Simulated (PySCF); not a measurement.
C4H9S2 (doublet state).
Cartesian coordinates in Å at the GFN2-xTB level; atoms count from 1:
```xyz
15
C4H9S2 angstrom
C     -2.7207   -0.3223   -0.1265
C     -1.6162   -0.1288    0.8201
C     -0.5623    0.8198    0.2139
S      0.8480    1.0906    1.3503
S      1.8103   -0.6918    1.2711
C      2.9921   -0.4201   -0.0931
H     -2.6437   -1.0506   -0.9105
H     -3.5325    0.3779   -0.1628
H     -1.9688    0.3179    1.7527
H     -1.1189   -1.0770    1.0441
H     -0.1722    0.4256   -0.7239
H     -0.9793    1.8107    0.0433
H      3.6448    0.4083    0.1622
H      2.4522   -0.2154   -1.0124
H      3.5627   -1.3369   -0.1900
```

The hyperfine couplings belong to this conformer and change with its torsions.

As a line formula: `[CH2]CCSSC` [radical].

Level of theory: UKS B3LYP, pcH-1 on C H S, non-relativistic, mean-field spin-orbit, GIAO (PySCF 2.14.0). The structure is a single GFN2-xTB conformer in the gas phase; no vibrational or solvent corrections. A GFN2-xTB geometry isn't a minimum of the functional, and hyperfine couplings can be far from their values at a DFT geometry. The SCF solution wasn't tested for stability.

Principal values of hyperfine tensors in MHz (contact, dipolar and spin–orbit terms together), for some of the nuclei:

| atom | isotope | A1 | A2 | A3 |
| --- | --- | --- | --- | --- |
| C3 | 13C | 106.63 | 107.04 | 123.27 |
| C1 | 13C | 15.24 | 15.97 | 255.39 |
| H8 | 1H | -100.39 | -61.78 | -22.61 |
| H10 | 1H | 32.92 | 33.12 | 46.94 |
| H9 | 1H | 26.97 | 27.24 | 40.96 |
| C2 | 13C | -32.20 | -29.55 | -27.84 |
| H12 | 1H | -9.26 | -6.32 | 3.94 |
| H11 | 1H | -9.29 | -6.12 | 3.98 |

(1) Give the isotropic coupling of each nucleus in MHz and in mT (g = 2.0028), and the anisotropic part.

(2) What spin density at the nucleus of H8 lies behind its contact coupling (g_N = 5.58569)?

(3) H7 (1H, g_N = 5.58569) isn't in the table. Its spin density at the nucleus is -0.01384 bohr⁻³. What is its contact coupling?

(4) Name the largest traceless tensor T of the table and describe it.

(5) What first-order splitting does C1 cause when the field lies along A1, A2 or A3 of its tensor (g taken as isotropic, no quadrupole term)?

Results:

(1) a_iso = (A1 + A2 + A3)/3, Ti = Ai − a_iso; 1 mT corresponds to 28.032 MHz. The tensors hold a spin–orbit part: the run splits a_iso into a_FC + a_SO, and T includes its anisotropic share.

| atom | a_iso (MHz) | a_FC | a_SO | a_iso (mT) | T1 | T2 | T3 |
| --- | --- | --- | --- | --- | --- | --- | --- |
| C3 | 112.31 | 112.31 | 0.00 | 4.007 | -5.69 | -5.27 | 10.96 |
| C1 | 95.54 | 95.66 | -0.12 | 3.408 | -80.29 | -79.56 | 159.86 |
| H8 | -61.59 | -61.60 | 0.01 | -2.197 | -38.80 | -0.18 | 38.98 |
| H10 | 37.66 | 37.66 | 0.00 | 1.343 | -4.74 | -4.54 | 9.28 |
| H9 | 31.72 | 31.72 | 0.00 | 1.132 | -4.76 | -4.48 | 9.24 |
| C2 | -29.86 | -29.87 | 0.01 | -1.065 | -2.33 | 0.31 | 2.02 |
| H12 | -3.88 | -3.88 | 0.00 | -0.138 | -5.38 | -2.44 | 7.82 |
| H11 | -3.81 | -3.81 | 0.00 | -0.136 | -5.48 | -2.31 | 7.79 |

(2) a_FC = 800.24 MHz bohr³ × g_N × ρ(0)/(2S). With a_FC = -61.60 MHz and 2S = 1, ρ(0) = -0.01378 bohr⁻³. In magnitude that is 4.3 % of the 1/π = 0.318 of a free hydrogen atom.

(3) By the same relation, a_FC = -61.9 MHz. Its full tensor has the principal values -100.63, -62.09, -22.90 MHz.

(4) C1: -80.3, -79.6, 159.9 MHz (the dipolar term alone has -80.3, -79.5, 159.7), axial, in the ratio −1:−1:+2, the form that spin in one p orbital centred on that nucleus gives.

(5) 2 lines (I = 1/2), spaced by |A_i|/(g × 13.996): 0.54, 0.57, 9.11 mT along the axes of A1, A2 and A3.

The run took 67 s of wall time (with the writing of density and orbital grids) on Arm Neoverse V1, one thread, no GPU, on a shared host, and the process peaked at 0.90 GiB of memory.
